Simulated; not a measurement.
We consider chalcopyrite CdSnP2, described by LDA (plane waves, PAW).

Numerical settings: plane-wave cutoff 520 eV, 8×8×8 k mesh, Fermi–Dirac smearing 0.01 eV, scalar-relativistic PAW data made under PBE.

Energies at three volumes about the minimum:

```csv
V (Å³/atom),E − E_lowest (meV/atom)
23.885,2.20
24.373,0.00
24.860,2.05
```

Problem. Fit a parabola by hand: where is the minimum, and what is the bulk modulus?

Solution. Slopes: (0.00 − 2.20)/(24.373 − 23.885) = -4.508 and (2.05 − 0.00)/(24.860 − 24.373) = 4.209 meV/Å³. Curvature E″ = 2 × (4.209 − (-4.508))/(24.860 − 23.885) = 17.881 meV/Å⁶. From the middle of the first interval, the slope vanishes at V0 = 24.1290 − (-4.508)/17.881 = 24.381 Å³/atom. B = V0 E″ = 24.381 × 17.881 meV/Å³ × 0.1602 GPa per meV/Å³ = 69.8 GPa. The full Birch–Murnaghan fit to all volumes gives V0 = 24.372 Å³/atom and B0 = 69.8 GPa.

Shape and atoms are relaxed at each volume.

Note: the relaxation could not lower the start's symmetry, so the cell can be a saddle point above a distorted one.
